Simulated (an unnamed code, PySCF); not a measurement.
This unnamed-code input computes a B3LYP/def2-TZVPD energy:

Unnamed-code input:
```yaml
crystal:
  periodic: [false, false, false]
  atoms:
    - {symbol: C, position_ang: [1.59577276, 0.60735249, -0.00303790]}
    - {symbol: C, position_ang: [0.14939776, 0.86597711, 0.00265968]}
    - {symbol: S, position_ang: [-0.77340361, -0.76710447, -0.00024781]}
    - {symbol: H, position_ang: [-2.01153521, -0.23982881, 0.00574246]}
    - {symbol: H, position_ang: [-0.16070442, 1.40486001, 0.89644844]}
    - {symbol: H, position_ang: [-0.16656328, 1.41134253, -0.88512502]}
    - {symbol: H, position_ang: [2.12416867, 0.42528553, 0.92200877]}
    - {symbol: H, position_ang: [2.11806883, 0.43203467, -0.93284027]}
basis:
  gaussian:
    orbitals: def2-TZVPD
hamiltonian:
  xc: {name: B3LYP}
magnetization: {spin_polarized: true, initial_magnetization: 1}
output: {forces: true}
```

Problem. Write an input for the same energy in PySCF and say what it gives.

Solution. 
```python
from pyscf import gto, scf, dft

mol = gto.M(
    atom='''
    C     1.59577276    0.60735249   -0.00303790
    C     0.14939776    0.86597711    0.00265968
    S    -0.77340361   -0.76710447   -0.00024781
    H    -2.01153521   -0.23982881    0.00574246
    H    -0.16070442    1.40486001    0.89644844
    H    -0.16656328    1.41134253   -0.88512502
    H     2.12416867    0.42528553    0.92200877
    H     2.11806883    0.43203467   -0.93284027
    ''',
    basis='def2-tzvpd',
    charge=0,
    spin=1,
    verbose=4,
)

mf = dft.UKS(mol, xc='b3lyp').density_fit(auxbasis='def2-universal-jkfit')
mf.grids.level = 3
mf.conv_tol = 1e-9
mf.max_cycle = 100
mf.max_memory = 1500
mf.kernel()
if not mf.converged:
    mf = mf.newton()
    mf.kernel(mf.make_rdm1())
for _ in range(2):
    mo, _, stable, _ = mf.stability(return_status=True)
    if stable:
        break
    mf.kernel(mf.make_rdm1(mo, mf.mo_occ))
mf.analyze()
```
It gives -477.41033 Eh, and the unnamed code -477.41026 Eh, a difference of 0.07 mEh, from the treatment of integrals and grids.

It need not be the lowest isomer of its formula.
